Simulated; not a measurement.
Mulliken charges of `CSC=O` from ωB97M-V/def2-TZVPP (PBE0-D4/def2-TZVP geometry).

```
atom   x (Å)   y (Å)   z (Å)  charge (e)
  C1  -0.497   1.057  -0.170      -0.347
  S2   0.480   0.192   1.061       0.003
  C3   0.676  -1.346   0.247       0.107
  O4   0.235  -1.626  -0.832      -0.298
  H5   0.055   1.125  -1.106       0.151
  H6  -0.691   2.054   0.223       0.135
  H7  -1.437   0.533  -0.339       0.151
  H8   1.271  -2.047   0.861       0.098
```

Question: By hand: the dipole of these point charges (1 e Å = 4.8032 D).

Answer: Σ q r = (-0.001, 0.301, 0.233) e Å, of length 0.381 e Å = 1.83 D.

Question: How does the dipole of the full density compare? (An estimate is asked.)

Answer: Computed: (-0.005, 0.281, 0.209) e Å, 1.68 D; the point charges give 1.09 times that, at 1° from its direction.

Point charges leave out the atoms' own dipoles, such as those of lone pairs, and Mulliken's split depends on the basis, so the close match here is no proof of good charges.

Wall times of runs on this molecule (8 atoms): PBE0-D4/def2-TZVPP single point, 2.6 s; B97M-V/def2-TZVPP single point, 8 s; PBE0-D4/def2-TZVP relaxation, 33 s; PBE0-D4/def2-TZVP vibrational analysis, 93 s. They ran on 2 threads of Arm Neoverse V1. The hosts were shared with other jobs. The program was a development build.
